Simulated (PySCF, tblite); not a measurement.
# A complex of PH2F and fluoromethane

A gas-phase complex of PH2F and fluoromethane; neutral, singlet. The structure comes from a short search (6 tight-binding starts) and was relaxed by PBE0-D3(BJ)/def2-SVPD; another way of binding may lie lower. Frequencies by PBE0-D3(BJ)/def2-SVPD show no clear imaginary mode.

| part | name | SMILES | atoms | charge | multiplicity |
| --- | --- | --- | --- | --- | --- |
| 1 | PH2F | FP | 1–4 | 0 | 1 |
| 2 | fluoromethane | CF | 5–9 | 0 | 1 |

Coordinates in Å:
```
F1      1.144   -0.556    0.715
P2     -0.049    0.532    0.366
H3     -1.084   -0.424    0.133
H4      0.239    0.656   -1.028
C5     -2.371    3.123   -0.037
F6     -2.155    1.923   -0.695
H7     -1.895    3.927   -0.613
H8     -3.454    3.290    0.031
H9     -1.925    3.055    0.965
```

```tsv
contact	kind (by geometry)	distance (Å)	angle (°)
F1–P2···F6	pnictogen bond	2.737	166
```

Interaction energies are complex less parts, with the parts frozen as they stand in it; counterpoise-corrected, in kcal/mol (PySCF).

(1) Give the interaction energy at each level run.

(2) What holds them together? Decompose the wB97M-D3(BJ)/def2-TZVPD energy: frozen parts, their antisymmetrised product, then relaxation.

The parts were also relaxed and run alone, at the levels used for the complex: shieldings by PBE0/pcSseg-2.

(3) How do these values change when the complex forms?

(4) What are the binding energy from relaxed parts (wB97M-D3(BJ)/def2-TZVPD), and ΔH and ΔG of association at 298.15 K and 1 atm?

Answers

(1) 
| level | interaction | superposition error removed |
| --- | --- | --- |
| wB97M-D3(BJ)/def2-TZVPD | -3.30 | -0.11 |
| PBE0-D3(BJ)/def2-TZVPD | -3.38 | -0.10 |

(2) electrostatic -5.8, Pauli repulsion +5.8, orbital relaxation -2.3, dispersion correction -1.2 kcal/mol, which sum to the value before the counterpoise correction; the Pauli term holds the exchange-correlation of the frozen density too. Of the attraction, 63 % is electrostatic, 24 % is orbital relaxation, 13 % is dispersion correction.

(3) 
| property | alone | in the complex | change |
| --- | --- | --- | --- |
| F1–P2 bond (Å) | 1.646 | 1.652 | +0.006 |
| shielding of P2 (ppm) | 193.0 | 205.9 | +12.8 |
| shielding of F6 (ppm) | 465.8 | 463.3 | -2.5 |
| shielding of F1 (ppm) | 502.6 | 478.2 | -24.4 |

(4) -3.24 kcal/mol, -2.41 with zero-point energy; ΔH -1.9 and ΔG +5.7 kcal/mol, from harmonic vibrations by PBE0-D3(BJ)/def2-SVPD with low modes damped.

Time and hardware: 5 timed runs behind this (inputs of 9 atoms) needed 10 s to 8 min of wall time each (median 39 s), on one thread of Intel Xeon Platinum 8259CL. For example: PBE0/pcSseg-2 NMR shielding in PySCF, 39 s. The hosts were shared with other jobs.
